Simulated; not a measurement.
Results of r²SCAN+rVV10 (PAW) for 1T (CdI2-type) SnS2.

Run with plane-wave cutoff 600 eV, 12×12×6 k mesh (along the axes of the cell as run), finite displacements, scalar-relativistic PAW data made under PBE.

Computed at the level's own relaxed cell.

```yaml
crystal:
  lattice:
    - [3.66079, 0.00000, 0.00000]
    - [-1.83040, 3.17034, 0.00000]
    - [0.00000, 0.00000, 5.96464]
  atoms:
    - { symbol: Sn, position: [0.00000, 0.00000, 0.00000] }
    - { symbol: S, position: [0.33333, 0.66667, 0.24554] }
    - { symbol: S, position: [0.66667, 0.33333, 0.75446] }
```

Harmonic phonon frequencies (cm⁻¹; i marks an imaginary mode; at Γ without the LO shift):

| q point | frequencies |
|---|---|
| Γ | 0 0 0 208 208 210 210 318 344 |
| M | 76 99 174 186 252 262 290 307 316 |
| A | 27 27 45 200 200 217 217 312 362 |

No imaginary mode appears at these points.
